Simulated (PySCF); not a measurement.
Gas-phase reaction: t-C2H2Cl2 + 2 CCl4 ⇌ 5 Cl2 + C4H2

Computed with PySCF and rigid-rotor harmonic-oscillator thermochemistry at 1 bar. † marks an energy on the PBE0/def2-TZVP geometry and frequencies. MP2 freezes the core. All species are closed-shell singlets. MP2 isn't extrapolated to the basis-set limit.

```json
[
 {"level": "BLYP/def2-TZVP†", "ΔH°(298 K), kJ": "(withheld)"},
 {"level": "HF/def2-TZVP†", "ΔH°(298 K), kJ": "566"},
 {"level": "MP2/def2-TZVPP†", "ΔH°(298 K), kJ": "722"},
 {"level": "PBE0/def2-QZVP†", "ΔH°(298 K), kJ": "(withheld)"},
 {"level": "PBE0/def2-SVP†", "ΔH°(298 K), kJ": "(withheld)"},
 {"level": "r2SCAN/def2-TZVP†", "ΔH°(298 K), kJ": "689"}
]
```

### Question
What belongs in the gaps?

### Answer

- BLYP/def2-TZVP†, ΔH°(298 K), kJ: 502
- PBE0/def2-QZVP†, ΔH°(298 K), kJ: 661
- PBE0/def2-SVP†, ΔH°(298 K), kJ: 771
